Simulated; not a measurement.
Ideal-gas functions of CH4BF (`CBF`) at 400 K and 1 bar, from a frequency run at PBE0-D4/def2-TZVP.

Molar mass 45.85 g/mol, point group Cs (symmetry number 1), electronic degeneracy 1, moments of inertia 10.191, 57.9, 65.037 u Å². Harmonic wavenumbers (cm⁻¹, unscaled): 67, 395, 624, 785, 996, 1027, 1118, 1299, 1367, 1446, 1459, 2593, 3037, 3096, 3144.

Use S(trans) = R[1.5 ln M + 2.5 ln T − 1.1517]; rotational temperatures θ = 24.2544 K / I; S(rot) = R[ln(√π/σ · √(T³/θAθBθC)) + 1.5]; for each mode x = 1.438777 ν̃/T, S = R[x/(eˣ − 1) − ln(1 − e⁻ˣ)] and H = RT x/(eˣ − 1); 1 cm⁻¹ = 0.0119627 kJ/mol; R = 8.31446 J/(mol·K).

**Question.** By hand: the entropy, in J/(mol·K).

**Answer.** Translation 162.7. Rotation: θ = 2.38, 0.4189, 0.3729 K, giving 96.1. Vibration, mode by mode: 20.17, 6.06, 3.14, 1.99, 1.09, 0.99, 0.76, 0.44, 0.36, 0.29, 0.27, 0.01, 0.00, 0.00, 0.00, in all 35.6. Electronic 0.0. Sum 294.4 J/(mol·K).

**Question.** By hand: H − E and G − E in kJ/mol, counted from the electronic energy.

**Answer.** Zero-point energy ½ × 22453 × 0.0119627 = 134.3; thermal vibration 7.3; translation, rotation and pV give 4 RT = 13.3. H − E = 154.9 kJ/mol, and G − E = 154.9 − 400 × 294.4/1000 = 37.1 kJ/mol.

Vibration gives 12 % of the entropy, 20.2 J/(mol·K) of it from the mode under 150 cm⁻¹: soft modes count most, and the harmonic formula is weakest for them.

Wall-clock times of runs on this molecule (7 atoms): PBE0-D4/def2-TZVP relaxation, 18 s; PBE0-D4/def2-TZVP vibrational analysis, 48 s. They ran on 2 threads of AMD EPYC 7R13. The hosts were shared, so the times are rough. The program was a development build.
